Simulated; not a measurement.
A geometry optimisation was started from the structure below. [propane]+ (intended: bonds 2 C–C, 8 C–H), all coordinates scaled by 1.25.

```xyz
11

C      1.4105     0.6454    -0.3982
C      0.1649    -0.7575    -0.0745
C     -1.5337    -0.0796     0.4539
H      2.6159     0.1418    -0.7740
H      0.9606     1.4634    -1.3870
H      1.5890     1.3924     0.7239
H      0.6500    -1.5775     0.9039
H      0.0215    -1.5065    -1.2074
H     -2.4082    -1.0954     0.6801
H     -1.4211     0.6513     1.5951
H     -2.0495     0.7221    -0.5158
```
Charge +1, spin multiplicity 2.

### Question
Does this structure survive relaxation with PBE0-D3(BJ)/def2-TZVP, unrestricted, and what comes out?

### Answer
After 10 energy evaluations the energy has fallen by 194.4 kcal/mol and the intended bonds are there. Against the start: Newly counted as bonds: C1–C2 (1.90 → 1.57 Å), C1–H4 (1.36 → 1.12 Å), C1–H5 (1.36 → 1.09 Å), C1–H6 (1.36 → 1.09 Å), C2–C3 (1.90 → 1.57 Å), C2–H7 (1.37 → 1.09 Å), C2–H8 (1.37 → 1.09 Å), C3–H9 (1.36 → 1.12 Å), C3–H10 (1.36 → 1.09 Å), C3–H11 (1.36 → 1.09 Å). The end point (C2v): minimum.

Final geometry:
Bond lengths (Å): C1–C2 1.570, C1–H4 1.122, C1–H5 1.086, C1–H6 1.086, C2–C3 1.570, C2–H7 1.087, C2–H8 1.087, C3–H9 1.122, C3–H10 1.086, C3–H11 1.086; angles (°): C2–C1–H4 91.9, C2–C1–H5 114.5, C2–C1–H6 114.5, H4–C1–H5 110.1, H4–C1–H6 110.1, H5–C1–H6 113.6, C1–C2–C3 94.0, C1–C2–H7 112.3, C1–C2–H8 112.3, C3–C2–H7 112.3, C3–C2–H8 112.3, H7–C2–H8 112.2, C2–C3–H9 91.9, C2–C3–H10 114.5, C2–C3–H11 114.5, H9–C3–H10 110.1, H9–C3–H11 110.1, H10–C3–H11 113.6.

At the end point <S²> = 0.75. Bonds are judged by distance (1.2 times the sum of covalent radii, 1.32 for bridging hydrogen, 1.5 where pieces are held stiffly; atoms across a flat four-ring of two O, N, S or halogen bridges, and doubly bridged s-block atoms, are not joined).

The first relaxation and Hessian took very roughly 4 core-minutes.
